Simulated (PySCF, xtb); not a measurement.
Noncovalent pair: C2H2 (SMILES C#C) (first 4 atoms) with C2H2 (SMILES C#C); geometry from B3LYP-D3(BJ)/def2-TZVP, rigid monomers moved along the line of their centres of mass till C2···H7 is 3.13 Å.
(charge 0, multiplicity 1):
```tsv
atom	x (Å)	y (Å)	z (Å)
C	0.7375	-0.1307	-0.6673
C	-0.4347	0.0978	-0.7500
H	1.7786	-0.3337	-0.5954
H	-1.4755	0.3007	-0.8253
C	-0.1381	0.0141	3.4219
C	-0.2231	0.0226	4.6163
H	-0.0628	0.0064	2.3593
H	-0.2984	0.0299	5.6762
```

Interaction energies are E(AB) − E(A) − E(B) at the monomers' geometry in the complex; basis-set methods are counterpoise corrected. Rows marked so take none.

Rows in 6-31G* carry no dispersion term and start afresh at each structure (6-31G* with six Cartesian d functions).

Programs: PySCF for 6-31G* rows; xtb for the GFN methods. 

One of these levels gives -3.6 kJ/mol for the interaction energy. Which one is it?
A. HF/6-31G* (no counterpoise)
B. GFN1-xTB
C. HF/6-31G*

C, HF/6-31G*. The others give -2.1 (GFN1-xTB), -5.4 (HF/6-31G* (no counterpoise))
